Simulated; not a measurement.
System: 2H MoS₂. Method: HSE06-D3(BJ) (PAW).

Rigid layers of the crystal as relaxed at this level are moved apart (the first row is the relaxed crystal):

```tsv
run	k mesh	layer repeat (Å)	energy against free layers (meV/Å²)	gap on the mesh (eV)
1	12×12×4	5.945	-47.97	1.250
2	12×12×4	6.145	-46.59	1.488
3	12×12×4	6.545	-39.20	1.873
4	12×12×4	7.145	-26.83	2.256
5	12×12×2	9.145	-6.84	2.383
```

The lowest energy of these points lies at the relaxed layer repeat of 5.945 Å; no shorter repeat was run.

Spin–orbit coupling is not included.

The program is a code for electronic structure.
